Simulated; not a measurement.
`FC1COC1` → `C=CC(O)F`  (isomerisation)

Computed with an electronic-structure code on PBE0-D4/def2-TZVP structures; ΔE is electronic, products minus reactants. CBS: MP2 limit from def2 TZ/QZ plus the TZ coupled-cluster correction, frozen cores. DFT in def2-TZVPP. Each species was taken in one conformer, which may not be the lowest.

| level | ΔE (eV) |
| --- | --- |
| ωB97M-V | -0.75 |
| HF/def2-TZVPP | -0.84 |

Problem. What does CCSD(T)/CBS give? (An estimate is asked.)

Solution. The calculation gave: -0.82 eV. The listed levels differ from it by 0.07, -0.02 eV.

Largest T1 diagnostic among the species: 0.012.

In def2-TZVPP, CCSD(T) changes the Hartree–Fock value by +0.04 eV (the triples alone add −0.02 eV) and MP2 changes it by +0.05 eV. From PBE to PBE0 (25 % exact exchange), in def2-TZVPP and without D4, ΔE moves by +0.04 eV.

CCSD(T)/CBS has its own doubt, a few kJ/mol and more with outer-core shells, so smaller differences from it don't rank the levels.

Wall times of runs on species here (10 atoms): PBE0-D4/def2-TZVPP single point (2 runs), 1.6 s each; CCSD(T)/def2-TZVPP single point (2 runs), 78 to 85 s each. They ran on 4 threads of Arm Neoverse V2. The hosts were shared, and the program was a development build.
